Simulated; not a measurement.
in.yaml

```yaml
crystal:
  periodic: [false, false, false]
  atoms:
    - {symbol: Be, position_ang: [1.235833, 0.012393, 0.050000]}
    - {symbol: H, position_ang: [1.235833, 0.012393, 0.000000]}
    - {symbol: H, position_ang: [-0.628649, 1.064062, -0.002774]}
    - {symbol: H, position_ang: [-0.607184, -1.076455, 0.002774]}
basis:
  gaussian: {orbitals: "6-31++G**"}
total_charge: -1
magnetization: {spin_polarized: true, initial_magnetization: 0}
hamiltonian: {xc: {name: B3LYP}}
correlation: {method: bccd, electrons: outside_noble_gas}
```

```sh
$ dft run in.yaml --threads 1 --pin off --events-out ev --progress --plain --max-ram 2393MiB
```

(1) What does the program do with this input?

## Answers

(1) Converged. The input was made wrong on purpose (atoms on top of each other), so the run isn't a sound calculation of what was asked.
```
324 factors; integrals over basis functions are off by at most 9.8e-4 eV
mean field evaluation 1: about 473.4655 eV, gradient 1.5e1 eV
mean field evaluation 2: about 474.2113 eV, gradient 1.7e1 eV
mean field evaluation 4: about 472.5175 eV, gradient 2.7e0 eV
mean field evaluation 8: about 472.4505 eV, gradient 2.0e-2 eV
mean field evaluation 16: about 472.4505 eV, gradient 3.6e-6 eV
mean field evaluation 32: about 472.4545 eV, gradient 2.1e-1 eV
mean field evaluation 64: about 473.1748 eV, gradient 1.6e0 eV
mean field 472.45046016 eV, 17.3622341726 hartree, gradient 3.6e-6 eV, S^2 0.000000; 8 other end points of the search recorded, 0 dependent functions left out
1 core orbitals not correlated: weight in the atoms' cores, before any rotation towards them, 0.972 or more for the frozen orbitals, at most 0.006 for the correlated occupied ones
reference 479.45063885 eV, 17.6194859945 hartree; 3, 3 occupied and 33, 33 virtual orbitals, 324 factors
second order -3.06953097 eV of doubles, -0.22534629 eV of singles
cycle   1  -3.50177535 eV  change   -2.3e-1 eV  update   1.3e-1
cycle   2  -3.77238699 eV  change   -2.7e-1 eV  update   5.6e-2
cycle   3  -3.95259644 eV  change   -1.8e-1 eV  update   3.3e-2
cycle   4  -3.95868463 eV  change   -6.1e-3 eV  update   7.9e-3
cycle   5  -3.96140836 eV  change   -2.7e-3 eV  update   3.7e-3
cycle   6  -3.96092691 eV  change    4.8e-4 eV  update   1.5e-3
cycle   7  -3.96019680 eV  change    7.3e-4 eV  update   5.5e-4
cycle   8  -3.96037776 eV  change   -1.8e-4 eV  update   2.6e-4
cycle   9  -3.96044351 eV  change   -6.6e-5 eV  update   1.2e-4
cycle  10  -3.96039909 eV  change    4.4e-5 eV  update   5.4e-5
cycle  11  -3.96041234 eV  change   -1.3e-5 eV  update   2.6e-5
cycle  12  -3.96040327 eV  change    9.1e-6 eV  update   1.2e-5
cycle  13  -3.96041301 eV  change   -9.7e-6 eV  update   5.0e-6
cycle  14  -3.96041629 eV  change   -3.3e-6 eV  update   2.1e-6
WARN: the results are in doubt because among natural orbitals full CI differs from the method by -0.108 eV
Total energy: 475.49022256 eV, 17.4739433803 hartree
In doubt: among natural orbitals full CI differs from the method by -0.108 eV
```

Run time: the BCCD/6-31++G** run behind this (4 atoms in its input) took 2.6 s of wall time on one thread of Arm Neoverse V1. The host was shared, so the time is rough. The program was a development build.
